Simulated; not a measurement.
System: C7H15, net charge 0, doublet state. It need not be the lowest isomer of its formula. SMILES: C(CC)(C[CH2])CC
Coordinates optimised at B3LYP-D3(BJ)/def2-TZVP:
```xyz
22

C     -1.8151    -1.9465     0.3486
C     -1.0691    -0.8071     0.9365
C     -0.4843     0.1755    -0.0944
C      0.0877     1.4090     0.6157
C      0.6197     2.4915    -0.3195
C      0.5176    -0.5072    -1.0413
C      1.8060    -0.9992    -0.3843
H     -1.8904    -2.8954     0.8608
H     -2.4119    -1.8092    -0.5443
H     -1.7372    -0.2317     1.5990
H     -0.2750    -1.1756     1.5936
H     -1.3205     0.5179    -0.7178
H     -0.7010     1.8356     1.2428
H      0.8795     1.0986     1.3043
H      1.4890     2.1506    -0.8841
H     -0.1429     2.7972    -1.0402
H      0.9208     3.3782     0.2412
H      0.0146    -1.3542    -1.5148
H      0.7690     0.1839    -1.8494
H      2.3760    -0.1802     0.0581
H      1.6058    -1.7273     0.4037
H      2.4492    -1.4848    -1.1202
```
Charge 0, spin multiplicity 2.


Property: enthalpy of formation at 298 K (from the atomisation energy, B3LYP-D3(BJ)/def2-TZVP harmonic zero-point and thermal terms from the program, and the atoms' enthalpies of formation in the G2/97 table; no spin-orbit terms, and no core term in the frozen-core levels), in kJ/mol. Valence correlation only, unless marked. Open shells are spin-unrestricted. No spin-orbit coupling. Non-relativistic. The coupled-cluster limit lacks core correlation, which all-electron functionals hold. Basis-set limits of correlation are two-point, X^-3; Hartree-Fock from the larger set. The bracket is a focal-point correction in the basis named.

```tsv
level	program	enthalpy of formation at 298 K (kJ/mol)
PBE-D3(BJ)/def2-TZVPD	unnamed code + dftd3	-127.3
```

**Question.** What does RI-MP2/CBS(cc-pVTZ,cc-pVQZ)+[CCSD(T)-MP2]/cc-pVTZ give?

**Answer.** 25.3 kJ/mol, so PBE-D3(BJ)/def2-TZVPD differs from it by -152.6 kJ/mol.
